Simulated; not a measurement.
C4H8O2 (`CCC(=O)OC`). The species carries charge 0 and has multiplicity 1. The structure was optimised at the PBE0-D4/def2-TZVP level. It is one conformer, not always the lowest.

```xyz
14

C    -0.266    1.010    1.754
C     0.441   -0.256    1.277
C     0.607   -0.244   -0.215
O     1.588    0.126   -0.803
O    -0.506   -0.667   -0.835
C    -0.460   -0.629   -2.257
H     0.298    1.900    1.467
H    -0.362    1.006    2.841
H    -1.267    1.085    1.326
H    -0.134   -1.138    1.568
H     1.437   -0.324    1.714
H     0.340   -1.268   -2.633
H    -0.288    0.390   -2.609
H    -1.428   -0.991   -2.596
```

Problem. What is the dipole moment at PBE/def2-TZVPP? (Estimate.)

Solution. The calculation gave: 1.85 D, with components (-1.75, -0.45, 0.42) D in this frame, pointing from negative to positive charge.

Problem. And with r2SCAN, B3LYP, ωB97M-V? (Estimate.)

Solution. The program gave: r2SCAN 1.91 D, B3LYP 1.91 D, ωB97M-V 1.90 D.

Problem. Give the Mulliken charges with PBE, ωB97M-V, B3LYP in def2-TZVPP. (An estimate is asked.)

Solution. The calculation gave: 
```csv
atom,PBE,ωB97M-V,B3LYP
C1,-0.28,-0.33,-0.28
C2,-0.10,-0.16,-0.10
C3,0.24,0.33,0.32
O4,-0.29,-0.34,-0.33
O5,-0.20,-0.26,-0.27
C6,-0.16,-0.20,-0.14
H7,0.10,0.12,0.10
H8,0.09,0.11,0.09
H9,0.09,0.11,0.09
H10,0.08,0.10,0.08
H11,0.09,0.11,0.09
H12,0.11,0.14,0.12
H13,0.11,0.13,0.12
H14,0.12,0.13,0.12
```

B3LYP here is the variant with VWN-RPA as its local correlation; programs differ in this.

Wall-clock times of runs on this molecule (14 atoms): PBE0-D4/def2-TZVPP single point, 1.8 s; wB97M-V/def2-TZVPP single point, 4.1 s; PBE0-D4/def2-TZVP relaxation, 85 s. They ran on one NVIDIA H100 GPU, with 2 threads of AMD EPYC 7R13. The hosts and some GPUs were shared, and the program was a development build.
